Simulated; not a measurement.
The F1–F2 bond of F2 is stretched (multiplicity 1).


Correlated levels freeze the cores.

The values were computed with an electronic-structure code (Gaussian basis) for Hartree–Fock, density functionals and correlated methods.

FIC-MRCISD+Q on CASSCF(14,8)/cc-pVTZ, total energies (hartree):

```csv
R (Å),CASSCF,MRCISD,weight c² of the reference
1.396,-198.830370,-199.260503,0.93715
2.444,-198.802648,-199.212291,0.93979
5.586,-198.801880,-199.210546,0.94001
```

Add the Davidson correction (E_MRCISD − E_CASSCF)(1 − c²)/c² and give the energies above the first point at the three levels.


Corrections (hartree): -0.028849, -0.026243, -0.026082. Above the first point (kcal/mol):
- R = 2.444 Å: CASSCF 17.4, MRCISD 30.3, with the correction 31.9
- R = 5.586 Å: CASSCF 17.9, MRCISD 31.3, with the correction 33.1

The program is a code for electronic structure.
